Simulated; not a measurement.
in.yaml

```yaml
crystal:
  periodic: [false, false, false]
  atoms:
    - {symbol: Li, position_ang: [0.000000, 0.000000, -0.438225]}
    - {symbol: H, position_ang: [0.000000, 0.391571, 1.508881]}
    - {symbol: H, position_ang: [0.000000, -0.391571, 1.508881]}
basis:
  gaussian: {orbitals: cc-pVDZ, point_charges: [{charge: 0.50, position_ang: [4.065, -0.437, -0.563]}]}
total_charge: -1
magnetization: {spin_polarized: false, initial_magnetization: 4}
correlation: {method: ccsd_t, electrons: outside_noble_gas}
accuracy: high
```

```sh
$ dft run in.yaml --threads 1 --pin off --events-out ev --progress --plain --max-ram 2393MiB
```

Log:

```
470 factors; integrals over basis functions are off by at most 3.1e-9 eV
mean field evaluation 1: about -217.9050 eV, gradient 1.6e1 eV
mean field evaluation 2: about -217.9218 eV, gradient 1.6e1 eV
mean field evaluation 4: about -225.0588 eV, gradient 1.2e0 eV
mean field evaluation 8: about -225.1174 eV, gradient 9.9e-3 eV
mean field evaluation 16: about -217.9050 eV, gradient 1.6e1 eV
mean field evaluation 32: about -222.9221 eV, gradient 4.4e0 eV
mean field evaluation 64: about -224.0134 eV, gradient 4.9e-3 eV
mean field evaluation 96: about -222.9447 eV, gradient 2.0e0 eV
mean field evaluation 128: about -221.9986 eV, gradient 1.0e0 eV
mean field evaluation 160: about -223.7073 eV, gradient 7.1e-2 eV
mean field -225.11742079 eV, -8.2729126240 hartree, gradient 3.3e-8 eV, S^2 6.000000; 9 other end points of the search recorded, 0 dependent functions left out
mean field evaluation 192: about -222.5353 eV, gradient 4.9e0 eV
determinant -225.11742079 eV, -8.2729126240 hartree, with singles and doubles -225.42616653 eV, -8.2842588208 hartree
determinant -224.01343303 eV, -8.2323418219 hartree, with singles and doubles -224.29684134 eV, -8.2427568854 hartree
determinant -223.72524101 eV, -8.2217509605 hartree, with singles and doubles -223.95100165 eV, -8.2300475113 hartree
determinant -222.46710531 eV, -8.1755153266 hartree, with singles and doubles -222.80319949 eV, -8.1878665599 hartree
determinant -222.17762768 eV, -8.1648772198 hartree, with singles and doubles -222.43186261 eV, -8.1742201811 hartree
determinant -222.09480436 eV, -8.1618335191 hartree, with singles and doubles -222.49904675 eV, -8.1766891529 hartree
1 core orbitals not correlated: weight in the atoms' cores, before any rotation towards them, 1.000 or more for the frozen orbitals, at most 0.000 for the correlated occupied ones
reference -225.11742079 eV, -8.2729126240 hartree; 4, 0 occupied and 19, 23 virtual orbitals, 470 factors
second order -0.20661818 eV of doubles, -0.00000000 eV of singles
cycle   1  -0.31613212 eV  change   -4.0e-2 eV  update   9.4e-3
cycle   2  -0.32043498 eV  change   -4.3e-3 eV  update   3.2e-3
cycle   3  -0.32129816 eV  change   -8.6e-4 eV  update   8.7e-4
cycle   4  -0.32138733 eV  change   -8.9e-5 eV  update   2.7e-4
cycle   5  -0.32139702 eV  change   -9.7e-6 eV  update   1.0e-4
cycle   6  -0.32141255 eV  change   -1.6e-5 eV  update   4.7e-5
cycle   7  -0.32141330 eV  change   -7.5e-7 eV  update   1.9e-5
cycle   8  -0.32141166 eV  change    1.6e-6 eV  update   7.3e-6
cycle   9  -0.32141161 eV  change    5.1e-8 eV  update   2.6e-6
cycle  10  -0.32141168 eV  change   -6.8e-8 eV  update   7.9e-7
cycle  11  -0.32141169 eV  change   -8.9e-9 eV  update   2.5e-7
cycle  12  -0.32141167 eV  change    2.3e-8 eV  update   7.5e-8
cycle  13  -0.32141165 eV  change    1.5e-8 eV  update   2.5e-8
cycle  14  -0.32141165 eV  change    2.1e-9 eV  update   1.2e-8
cycle  15  -0.32141166 eV  change   -1.2e-8 eV  update   3.1e-8
cycle  16  -0.32141167 eV  change   -4.7e-9 eV  update   1.6e-8
cycle  17  -0.32141167 eV  change   9.4e-10 eV  update   4.3e-9
cycle  18  -0.32141167 eV  change   4.0e-10 eV  update   1.2e-9
cycle  19  -0.32141167 eV  change   1.1e-10 eV  update  3.6e-10
perturbative correction -0.00312331 eV, -0.0001147795 hartree
Total energy: -225.44195577 eV, -8.2848390643 hartree
```

Ran on 1 thread of Arm Neoverse V2, shared host: 0.48 s wall, 0.08 GiB peak host memory.
